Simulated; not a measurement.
Input file for the program: U-CCSD(T)/cc-pVDZ on C2H3N (SMILES CC#N), a point of a bond scan (R = 4.654 Å).

Input:
```yaml
crystal:
  periodic: [false, false, false]
  atoms:
    - {symbol: C, position_ang: [-1.17369403, 0.01011984, -0.01999254]}
    - {symbol: C, position_ang: [3.47953535, -0.03000131, 0.05926992]}
    - {symbol: N, position_ang: [4.62867398, -0.03990943, 0.07884418]}
    - {symbol: H, position_ang: [-1.54391131, -0.74150014, -0.71755971]}
    - {symbol: H, position_ang: [-1.56810199, -0.20775440, 0.97276452]}
    - {symbol: H, position_ang: [-1.53551495, 0.98932653, -0.33437015]}
basis:
  gaussian:
    orbitals: cc-pVDZ
correlation: {method: ccsd_t, electrons: outside_noble_gas}
scf: {omitted_lower_state_checks: [cluster_reference]}
magnetization: {spin_polarized: true, initial_magnetization: 0}
```

Program output:

```
WARN dft: RAYON_NUM_THREADS=1 ignored (pool sized by the plan → 1); use --threads N
Functional definition: HF
these checks for a lower state are left out or cut short: cluster_reference
integrals: 0.04 GiB planned
533 factors; integrals over basis functions are off by at most 1.0e-3 eV
mean field: 0.10 GiB planned
mean field evaluation 1: about -3577.1678 eV, gradient 2.5e1 eV
mean field evaluation 2: about -3577.1714 eV, gradient 2.5e1 eV
mean field evaluation 4: about -3579.6802 eV, gradient 1.3e1 eV
mean field evaluation 8: about -3580.9641 eV, gradient 1.6e0 eV
mean field evaluation 16: about -3581.0625 eV, gradient 8.8e-3 eV
mean field evaluation 32: about -3585.5379 eV, gradient 2.3e-3 eV
mean field evaluation 64: about -3580.9178 eV, gradient 2.2e1 eV
mean field evaluation 96: about -3585.5379 eV, gradient 2.5e-2 eV
mean field evaluation 128: about -3585.3901 eV, gradient 2.4e0 eV
mean field evaluation 160: about -3584.3366 eV, gradient 8.4e-1 eV
mean field evaluation 192: about -3585.4505 eV, gradient 1.9e0 eV
mean field -3585.53789509 eV, -131.7660872798 hartree, gradient 4.0e-6 eV, S^2 1.322648; 11 other end points of the search recorded, 0 dependent functions left out
3 core orbitals not correlated
reference -3585.53789509 eV, -131.7660872798 hartree; 8, 8 occupied and 46, 46 virtual orbitals, 533 factors
second order -9.60025969 eV of doubles, -0.00000000 eV of singles
coupled cluster: 0.16 GiB planned
cycle   1  -10.17630642 eV  change   -5.8e-1 eV  update   1.1e-1
cycle   2  -10.73414994 eV  change   -5.6e-1 eV  update   5.8e-2
cycle   3  -11.04105032 eV  change   -3.1e-1 eV  update   4.6e-2
cycle   4  -11.14545453 eV  change   -1.0e-1 eV  update   2.4e-2
cycle   5  -11.15790096 eV  change   -1.2e-2 eV  update   1.3e-2
cycle   6  -11.17364648 eV  change   -1.6e-2 eV  update   8.3e-3
cycle   7  -11.18366339 eV  change   -1.0e-2 eV  update   4.1e-3
cycle   8  -11.18410072 eV  change   -4.4e-4 eV  update   1.7e-3
cycle   9  -11.18537128 eV  change   -1.3e-3 eV  update   8.1e-4
cycle  10  -11.18568743 eV  change   -3.2e-4 eV  update   3.6e-4
cycle  11  -11.18544708 eV  change    2.4e-4 eV  update   1.5e-4
cycle  12  -11.18525616 eV  change    1.9e-4 eV  update   6.5e-5
cycle  13  -11.18520532 eV  change    5.1e-5 eV  update   2.1e-5
cycle  14  -11.18517476 eV  change    3.1e-5 eV  update   6.5e-6
cycle  15  -11.18516707 eV  change    7.7e-6 eV  update   3.3e-6
coupled cluster: 0.16 GiB planned
perturbative correction -0.39680874 eV, -0.0145824523 hartree
Total energy: -3597.11987090 eV, -132.1917170402 hartree
Checks for a lower state left out: cluster_reference
```

The run converged. Its determinant has ⟨S²⟩ = 1.32, a mixture of spin states.

Cost: very roughly 10 core-seconds.
